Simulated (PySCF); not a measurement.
Which level of theory gave which numbers?

Compound: CHF3O.
Structure used (PBE0-D3(BJ)/def2-SVP), in Å, numbered top down from 1:
```xyz
6
CHF3O angstrom
O      0.7672    0.2115   -0.7596
C     -0.2560   -0.1515    0.0218
F     -0.8356    0.8992    0.6115
F     -1.1546   -0.7682   -0.7192
F      0.1260   -0.9756    1.0031
H      1.4160    0.6886   -0.2268
```

The closed-shell ground state was solved 7 times with PySCF (density fitting, gas phase), always with PBE0, in these basis sets: 6-311+G(2d,p), 6-31G*, IGLO-III, STO-3G, aug-cc-pVDZ, def2-SVP and pcSseg-1.

| row | total energy (Eh) | HOMO (eV) | LUMO (eV) | dipole (D) |
| --- | --- | --- | --- | --- |
| P | -413.2655 | -10.58 | 0.33 | 1.95 |
| Q | -412.7632 | -10.36 | 1.39 | 2.06 |
| R | -413.0620 | -10.08 | 1.96 | 1.98 |
| S | -413.2147 | -10.63 | -0.01 | 2.00 |
| T | -407.2248 | -5.81 | 8.81 | 1.43 |
| U | -413.1359 | -10.59 | -0.35 | 1.94 |
| V | -413.0469 | -10.57 | 0.92 | 2.05 |

Task: Which basis belongs to which row?

Result: P = IGLO-III, Q = def2-SVP, R = 6-31G*, S = 6-311+G(2d,p), T = STO-3G, U = aug-cc-pVDZ, V = pcSseg-1. From the lowest total energy up: IGLO-III (185 functions) 0 eV; 6-311+G(2d,p) (141 functions) +1.38 eV; aug-cc-pVDZ (124 functions) +3.53 eV; 6-31G* (72 functions) +5.54 eV; pcSseg-1 (90 functions) +5.95 eV; def2-SVP (75 functions) +13.67 eV; STO-3G (26 functions) +164.38 eV.

Run times: 7 timed runs behind this (inputs of 6 atoms) needed 1.5 to 11 s of wall time each (median 6.3 s), on one thread of Arm Neoverse N1 or Arm Neoverse V1. Of these: PBE0/STO-3G NMR shielding, 1.5 s; PBE0/def2-SVP NMR shielding, 3.6 s; PBE0/pcSseg-1 NMR shielding, 6.6 s; PBE0/IGLO-III NMR shielding, 11 s. The times give a sense of scale, and aren't a controlled comparison. The hosts were shared, so the times are rough.
